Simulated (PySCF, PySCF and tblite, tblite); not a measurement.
# C₃H₇N₃: a scan of pyramidal angle, part 3 of 3

PySCF and tblite. Atoms count from 0. Earlier steps stand in the parts before.

## 16. Couplings, coordinate held at -45.1: B3LYP/pcJ-1+6-31G*

What the job is given:

```
{"job": {"kind": "j", "xc": "B3LYP", "basis": {"default": "6-31G*", "H": "pcJ-1", "N": "pcJ-1"}, "nuclei": ["H", "N"], "every": 2, "pop": false}, "charge": 0, "multiplicity": 1}
N      1.981658    -0.177605    -0.360024
C      0.637902     0.136666    -0.789183
C     -0.358556     0.398664     0.346770
C     -1.797900     0.487737    -0.020767
N     -2.112586    -0.622034     0.548472
N     -0.806386    -0.820617     1.100788
H      2.383875     0.591493     0.164446
H      1.990654    -0.997640     0.237101
H      0.679819     1.029208    -1.420353
H      0.275650    -0.695626    -1.402778
H      0.021101     1.169318     1.025993
H     -2.421643     1.188629    -0.538753
H     -0.442322    -1.666916     0.663569
```

The log of the run:

```text
coarse grid: 10784 points
cycle   1  E = -282.6633896733  dE =  8.158e-01  |g| = 4.345e-01  |ddm| = 3.058e+00
cycle   2  E = -282.6461421941  dE =  1.725e-02  |g| = 5.350e-01  |ddm| = 8.744e-01
cycle   3  E = -282.7037010363  dE = -5.756e-02  |g| = 1.214e-01  |ddm| = 4.779e-01
cycle   4  E = -282.7058949473  dE = -2.194e-03  |g| = 6.649e-02  |ddm| = 1.228e-01
cycle   5  E = -282.7068795931  dE = -9.846e-04  |g| = 1.190e-02  |ddm| = 5.210e-02
cycle   6  E = -282.7069054753  dE = -2.588e-05  |g| = 4.202e-03  |ddm| = 1.272e-02
cycle   7  E = -282.7069092254  dE = -3.750e-06  |g| = 8.979e-04  |ddm| = 4.025e-03
final grid: 104208 points
cycle   8  E = -282.7012974490  dE = -5.450e-05  |g| = 6.400e-03  |ddm| = 2.337e-02
cycle   9  E = -282.7012935739  dE =  3.875e-06  |g| = 7.739e-03  |ddm| = 1.250e-02
cycle  10  E = -282.7013069705  dE = -1.340e-05  |g| = 1.292e-03  |ddm| = 6.569e-03
cycle  11  E = -282.7013072423  dE = -2.719e-07  |g| = 6.082e-04  |ddm| = 1.169e-03
cycle  12  E = -282.7013073154  dE = -7.312e-08  |g| = 1.744e-04  |ddm| = 4.884e-04
cycle  13  E = -282.7013073216  dE = -6.173e-09  |g| = 4.202e-05  |ddm| = 1.557e-04
cycle  14  E = -282.7013073219  dE = -3.141e-10  |g| = 1.527e-05  |ddm| = 3.741e-05
converged SCF energy = -282.7013073219

Indirect spin-spin couplings (Hz)
  i      j    bonds     total        FC       PSO       DSO        SD
  0 N    5 N    3     -0.527    -0.514    -0.002    -0.001    -0.011
  0 N    6 H    1    -68.001   -64.604    -2.921    -0.254    -0.222
  0 N    7 H    1    -67.875   -64.444    -2.937    -0.264    -0.231
  0 N    8 H    2     -2.646    -2.621    -0.117     0.088     0.005
  0 N    9 H    2     -3.475    -3.446    -0.112     0.074     0.008
  0 N   10 H    3     -0.820    -0.834    -0.023     0.013     0.025
  0 N   12 H    4     -0.155    -0.136    -0.002    -0.051     0.035
  4 N    5 N    1    -11.505   -11.532    -0.516     0.033     0.511
  4 N    9 H    4     -0.217    -0.059    -0.066     0.002    -0.094
  4 N   10 H    3     -1.620    -1.972     0.059     0.223     0.071
  4 N   11 H    2     -7.018    -9.196     1.839     0.261     0.078
  4 N   12 H    2     -0.128    -0.040    -0.174     0.096    -0.011
  5 N    8 H    3     -1.545    -1.663    -0.055     0.182    -0.008
  5 N    9 H    3     -1.236    -1.264    -0.024    -0.020     0.071
  5 N   10 H    2     -2.533    -2.377    -0.155     0.032    -0.033
  5 N   11 H    3     -3.154    -3.305    -0.116     0.301    -0.034
  5 N   12 H    1    -60.283   -57.953    -1.826    -0.379    -0.126
  6 H    7 H    2     -8.087    -8.989     5.271    -4.369         -
  6 H    8 H    3      3.324     3.429     0.545    -0.650         -
  6 H    9 H    3     16.490    17.035     3.115    -3.660         -
  6 H   11 H    5     -0.281     0.010     0.735    -1.026         -
  7 H    8 H    3     17.404    17.954     3.146    -3.696         -
  7 H    9 H    3      2.877     3.012     0.522    -0.657         -
  7 H   10 H    4     -0.451    -0.292     0.307    -0.466         -
  7 H   11 H    5     -0.361     0.013     1.004    -1.378         -
  7 H   12 H    5      0.245    -0.024    -2.220     2.489         -
  8 H    9 H    2    -15.736   -15.202     1.456    -1.991         -
  8 H   10 H    3      2.650     2.782     0.255    -0.387         -
  8 H   11 H    4     -0.179    -0.162    -0.095     0.078         -
  8 H   12 H    4     -1.243    -0.688     1.069    -1.624         -
  9 H   10 H    3     10.695    11.648     1.757    -2.711         -
  9 H   11 H    4     -0.317    -0.074     0.412    -0.654         -
 10 H   11 H    3      0.070     0.560     0.902    -1.392         -
 10 H   12 H    3      1.354     1.799     2.346    -2.792         -
 11 H   12 H    4     -2.993    -2.301     2.028    -2.720         -
```

Run time: 26 s. Hardware: 1 thread of Arm Neoverse V1, shared host; peak memory 0.82 GiB.

Key values: HOMO -6.76 eV, LUMO -0.32 eV; dipole 2.46 D.

## 17. Couplings, coordinate held at 26.8: B3LYP/pcJ-1+6-31G*

What the job is given:

```
{"job": {"kind": "j", "xc": "B3LYP", "basis": {"default": "6-31G*", "H": "pcJ-1", "N": "pcJ-1"}, "nuclei": ["H", "N"], "every": 2, "pop": false}, "charge": 0, "multiplicity": 1}
N      2.013071    -0.124429    -0.465172
C      0.665459     0.225504    -0.855139
C     -0.349754     0.299622     0.291502
C     -1.802720     0.477586    -0.049172
N     -2.146146    -0.655127     0.481438
N     -0.838612    -0.997268     0.776596
H      2.377564     0.532401     0.216956
H      2.034211    -1.051638    -0.055863
H      0.692422     1.201845    -1.348195
H      0.320274    -0.519387    -1.575511
H      0.007639     0.956278     1.091967
H     -2.383954     1.177765    -0.609961
H     -0.583519    -1.503008     1.609367
```

The log of the run:

```text
coarse grid: 10784 points
cycle   1  E = -282.6608395524  dE =  8.773e-01  |g| = 4.311e-01  |ddm| = 3.092e+00
cycle   2  E = -282.6464130734  dE =  1.443e-02  |g| = 5.205e-01  |ddm| = 8.826e-01
cycle   3  E = -282.7024319174  dE = -5.602e-02  |g| = 9.501e-02  |ddm| = 4.670e-01
cycle   4  E = -282.7034705835  dE = -1.039e-03  |g| = 6.215e-02  |ddm| = 1.125e-01
cycle   5  E = -282.7043532103  dE = -8.826e-04  |g| = 1.312e-02  |ddm| = 5.367e-02
cycle   6  E = -282.7043858264  dE = -3.262e-05  |g| = 4.380e-03  |ddm| = 1.332e-02
cycle   7  E = -282.7043898793  dE = -4.053e-06  |g| = 4.720e-04  |ddm| = 4.038e-03
final grid: 104208 points
cycle   8  E = -282.6989056636  dE = -5.162e-05  |g| = 6.126e-03  |ddm| = 1.983e-02
cycle   9  E = -282.6989016942  dE =  3.969e-06  |g| = 7.540e-03  |ddm| = 1.242e-02
cycle  10  E = -282.6989142742  dE = -1.258e-05  |g| = 1.473e-03  |ddm| = 6.649e-03
cycle  11  E = -282.6989146817  dE = -4.075e-07  |g| = 6.662e-04  |ddm| = 1.580e-03
cycle  12  E = -282.6989147812  dE = -9.948e-08  |g| = 1.191e-04  |ddm| = 5.378e-04
cycle  13  E = -282.6989147841  dE = -2.904e-09  |g| = 3.087e-05  |ddm| = 1.220e-04
cycle  14  E = -282.6989147843  dE = -1.876e-10  |g| = 6.809e-06  |ddm| = 3.017e-05
converged SCF energy = -282.6989147843

Indirect spin-spin couplings (Hz)
  i      j    bonds     total        FC       PSO       DSO        SD
  0 N    5 N    3      0.265     0.266     0.005    -0.000    -0.007
  0 N    6 H    1    -67.188   -63.676    -3.023    -0.256    -0.233
  0 N    7 H    1    -68.322   -64.951    -2.884    -0.259    -0.228
  0 N    8 H    2     -3.213    -3.191    -0.114     0.088     0.004
  0 N    9 H    2     -2.911    -2.867    -0.129     0.078     0.007
  0 N   10 H    3     -0.944    -0.953    -0.026     0.012     0.022
  4 N    5 N    1    -12.684   -10.929    -1.543     0.036    -0.248
  4 N    8 H    4      0.173     0.087    -0.146     0.161     0.072
  4 N   10 H    3     -1.435    -1.770     0.066     0.199     0.071
  4 N   11 H    2     -7.659    -9.695     1.727     0.254     0.055
  4 N   12 H    2     -4.405    -4.778     0.195     0.268    -0.089
  5 N    7 H    4      0.185     0.200     0.088    -0.125     0.022
  5 N    8 H    3     -7.306    -7.449    -0.020     0.167    -0.004
  5 N    9 H    3     -1.806    -1.804     0.078    -0.075    -0.005
  5 N   10 H    2      0.740     0.952    -0.215     0.060    -0.057
  5 N   11 H    3     -6.870    -6.884    -0.210     0.302    -0.077
  5 N   12 H    1    -91.813   -89.533    -1.502    -0.414    -0.362
  6 H    7 H    2     -7.304    -8.220     5.367    -4.451         -
  6 H    8 H    3      2.433     2.555     0.669    -0.791         -
  6 H    9 H    3     16.302    16.843     3.143    -3.683         -
  6 H   11 H    5     -0.275     0.017     0.737    -1.029         -
  7 H    8 H    3     16.926    17.478     3.142    -3.693         -
  7 H    9 H    3      3.701     3.797     0.372    -0.469         -
  7 H   10 H    4     -0.438    -0.277     0.412    -0.573         -
  7 H   11 H    5     -0.325     0.030     0.980    -1.335         -
  8 H    9 H    2    -15.214   -14.653     1.524    -2.085         -
  8 H   10 H    3      2.114     2.244     0.277    -0.407         -
  8 H   12 H    4      0.861     1.333     1.664    -2.136         -
  9 H   10 H    3     10.470    11.401     1.779    -2.711         -
  9 H   11 H    4     -0.219    -0.049     0.267    -0.437         -
  9 H   12 H    4     -0.206    -0.060     1.321    -1.467         -
 10 H   11 H    3     -0.487     0.099     1.003    -1.589         -
 10 H   12 H    3      1.443     1.482     0.802    -0.841         -
 11 H   12 H    4      4.293     4.802     2.558    -3.067         -
```

Wall time 26 s (1 thread of Arm Neoverse V1, shared host); peak memory 0.82 GiB.

This run: HOMO -6.12 eV, LUMO -0.11 eV; dipole 2.54 D.

## 18. Couplings, coordinate held at -26.8: B3LYP/pcJ-1+6-31G*

What the job is given:

```
{"job": {"kind": "j", "xc": "B3LYP", "basis": {"default": "6-31G*", "H": "pcJ-1", "N": "pcJ-1"}, "nuclei": ["H", "N"], "every": 2, "pop": false}, "charge": 0, "multiplicity": 1}
N      1.991911    -0.155700    -0.392595
C      0.644531     0.158136    -0.813749
C     -0.357254     0.375399     0.327239
C     -1.803500     0.505740    -0.058007
N     -2.127100    -0.634548     0.468515
N     -0.857794    -0.840252     0.979028
H      2.382940     0.598615     0.161187
H      2.009115    -0.997957     0.171952
H      0.680660     1.068884    -1.417908
H      0.289391    -0.659262    -1.448304
H      0.025208     1.104823     1.048417
H     -2.417228     1.249285    -0.518669
H     -0.433120    -1.751499     1.033991
```

The log of the run:

```text
coarse grid: 10784 points
cycle   1  E = -282.6603671804  dE =  8.814e-01  |g| = 4.272e-01  |ddm| = 3.088e+00
cycle   2  E = -282.6477287254  dE =  1.264e-02  |g| = 5.106e-01  |ddm| = 8.750e-01
cycle   3  E = -282.7009915798  dE = -5.326e-02  |g| = 9.636e-02  |ddm| = 4.543e-01
cycle   4  E = -282.7021239182  dE = -1.132e-03  |g| = 6.056e-02  |ddm| = 1.126e-01
cycle   5  E = -282.7029591537  dE = -8.352e-04  |g| = 1.343e-02  |ddm| = 5.282e-02
cycle   6  E = -282.7029936447  dE = -3.449e-05  |g| = 4.287e-03  |ddm| = 1.344e-02
cycle   7  E = -282.7029975203  dE = -3.876e-06  |g| = 4.483e-04  |ddm| = 3.995e-03
final grid: 104208 points
cycle   8  E = -282.6971812363  dE = -5.307e-05  |g| = 5.989e-03  |ddm| = 2.030e-02
cycle   9  E = -282.6971782125  dE =  3.024e-06  |g| = 7.101e-03  |ddm| = 1.206e-02
cycle  10  E = -282.6971895939  dE = -1.138e-05  |g| = 1.252e-03  |ddm| = 6.355e-03
cycle  11  E = -282.6971898477  dE = -2.538e-07  |g| = 6.946e-04  |ddm| = 1.416e-03
cycle  12  E = -282.6971899570  dE = -1.092e-07  |g| = 1.052e-04  |ddm| = 5.567e-04
cycle  13  E = -282.6971899592  dE = -2.262e-09  |g| = 3.044e-05  |ddm| = 1.109e-04
cycle  14  E = -282.6971899594  dE = -1.874e-10  |g| = 5.536e-06  |ddm| = 2.786e-05
converged SCF energy = -282.6971899594

Indirect spin-spin couplings (Hz)
  i      j    bonds     total        FC       PSO       DSO        SD
  0 N    5 N    3     -0.400    -0.394     0.006    -0.001    -0.012
  0 N    6 H    1    -67.627   -64.208    -2.939    -0.254    -0.226
  0 N    7 H    1    -67.558   -64.060    -2.992    -0.264    -0.242
  0 N    8 H    2     -2.981    -2.960    -0.113     0.087     0.005
  0 N    9 H    2     -3.440    -3.417    -0.106     0.076     0.007
  0 N   10 H    3     -0.998    -1.014    -0.019     0.010     0.026
  4 N    5 N    1    -12.763   -10.984    -1.555     0.036    -0.261
  4 N    9 H    4     -0.170    -0.033    -0.057     0.004    -0.084
  4 N   10 H    3     -1.612    -1.959     0.061     0.229     0.058
  4 N   11 H    2     -7.707    -9.740     1.723     0.255     0.056
  4 N   12 H    2     -4.395    -4.819     0.241     0.263    -0.079
  5 N    8 H    3     -3.183    -3.321    -0.032     0.175    -0.006
  5 N    9 H    3     -1.491    -1.524     0.019    -0.044     0.059
  5 N   10 H    2     -0.603    -0.538    -0.088     0.034    -0.011
  5 N   11 H    3     -7.002    -7.011    -0.214     0.303    -0.079
  5 N   12 H    1    -92.616   -90.282    -1.528    -0.428    -0.378
  6 H    7 H    2     -7.758    -8.685     5.322    -4.395         -
  6 H    8 H    3      3.201     3.301     0.561    -0.662         -
  6 H    9 H    3     16.466    17.013     3.119    -3.666         -
  6 H   11 H    5     -0.289    -0.001     0.711    -0.999         -
  7 H    8 H    3     17.427    17.973     3.152    -3.698         -
  7 H    9 H    3      2.985     3.111     0.508    -0.634         -
  7 H   10 H    4     -0.442    -0.297     0.284    -0.429         -
  7 H   11 H    5     -0.364     0.012     1.002    -1.377         -
  7 H   12 H    5      0.208    -0.028    -1.947     2.183         -
  8 H    9 H    2    -15.650   -15.105     1.476    -2.022         -
  8 H   10 H    3      2.153     2.296     0.302    -0.445         -
  8 H   11 H    4     -0.159    -0.141    -0.094     0.077         -
  8 H   12 H    4     -1.151    -0.614     1.380    -1.916         -
  9 H   10 H    3     10.467    11.406     1.773    -2.712         -
  9 H   11 H    4     -0.316    -0.046     0.465    -0.734         -
 10 H   11 H    3     -0.133     0.349     0.878    -1.360         -
 10 H   12 H    3     -0.761    -0.433     2.151    -2.479         -
 11 H   12 H    4      4.934     5.442     2.554    -3.063         -
```

Wall time 27 s (1 thread of Arm Neoverse V1, shared host); peak memory 0.82 GiB.

This run: HOMO -6.07 eV, LUMO -0.09 eV; dipole 2.13 D.

## 19. The scan in numbers

What the job is given:

```
{"job": {"smiles": "NCC1C=NN1", "charge": 0, "mult": 1, "motion": "pyramidal angle", "what": "nitrogen in a small ring", "atoms": [5], "drives": [{"terms": [["t", [12, 4, 2, 5], 0.3333333333333333], ["t", [4, 2, 12, 5], 0.3333333333333333], ["t", [2, 12, 4, 5], 0.3333333333333333]], "values": [-1.3, -1, -0.7, -0.35, 0, 0.35, 0.7, 1, 1.3], "scaled": true}], "study": "scan", "seed": 659, "jobs": [{"kind": "nmr", "xc": "PBE0", "basis": "pcSseg-1", "solvent": "cyclohexane", "every": 1}, {"kind": "j", "xc": "B3LYP", "basis": {"default": "6-31G*", "H": "pcJ-1", "N": "pcJ-1"}, "nuclei": ["H", "N"], "every": 2}], "xc": "PBE0", "basis": "pcSseg-1", "kind": "scan"}, "charge": 0, "multiplicity": 1}
N      1.981986    -0.169296    -0.371678
C      0.637112     0.144292    -0.799473
C     -0.361225     0.388479     0.338937
C     -1.803434     0.499628    -0.042374
N     -2.121708    -0.633141     0.492496
N     -0.843050    -0.826377     1.037974
H      2.377111     0.594654     0.165751
H      1.994462    -0.998780     0.211948
H      0.678067     1.044044    -1.419899
H      0.276656    -0.681512    -1.421327
H      0.022982     1.136399     1.040036
H     -2.422518     1.230341    -0.519710
H     -0.420828    -1.728246     0.847829
```

The log of the run:

```text
coordinate    xTB      DFT (kcal/mol)
    45.00    1.893    0.231
    36.80    0.000    0.000
    26.80    1.003    2.726
    13.60    3.071    6.055
     0.00    4.007    7.514
   -13.60    3.216    6.585
   -26.80    1.161    3.609
   -36.90    0.048    1.066
   -45.10    1.768    1.242
```

Shieldings (ppm) of atoms that vary much, hydrogens weighed ten times:

```
coordinate (°)  DFT energy (kcal/mol)    C3    H12      N4     N5    H11
          45.0                   0.23   7.8  26.71  -200.0  106.1  23.52
          36.8                   0.00  15.6  26.27  -192.6  107.6  23.89
          26.8                   2.73  24.2  25.60  -187.1  109.4  24.19
          13.6                   6.05  31.0  24.94  -183.3  113.0  24.36
           0.0                   7.51  33.3  24.69  -182.6  114.8  24.39
         -13.6                   6.58  31.2  24.94  -184.6  113.6  24.34
         -26.8                   3.61  24.4  25.67  -189.6  109.1  24.17
         -36.9                   1.07  15.8  26.51  -195.8  103.5  23.87
         -45.1                   1.24   7.7  27.21  -202.6   97.8  23.51
```

Couplings (Hz) that vary most:

```
coordinate (°)  N5–H12  H11–H12  N5–H11  N4–H12  N5–H8  H10–H12
          45.0   -60.9     -3.2    -3.3    -0.3   -5.8      3.7
          26.8   -91.8      4.3    -6.9    -4.4   -7.3      1.4
           0.0  -117.4     11.1   -10.9    -7.7   -6.0     -1.2
         -26.8   -92.6      4.9    -7.0    -4.4   -3.2     -0.8
         -45.1   -60.3     -3.0    -3.2    -0.1   -1.5      1.4
```

## 20. Summary of results

What follows sums up all 3 parts.

```
                   quantity                        value
energy range along the scan  DFT 7.51, xTB 4.01 kcal/mol
             range of σ(C3)              7.7 to 33.3 ppm
```

In words: The coupling N5–H12 swings from -117.4 to -60.3 Hz along the coordinate. The DFT energy changes by 7.51 kcal/mol over the points computed, against kT of 0.59 kcal/mol at 298 K.
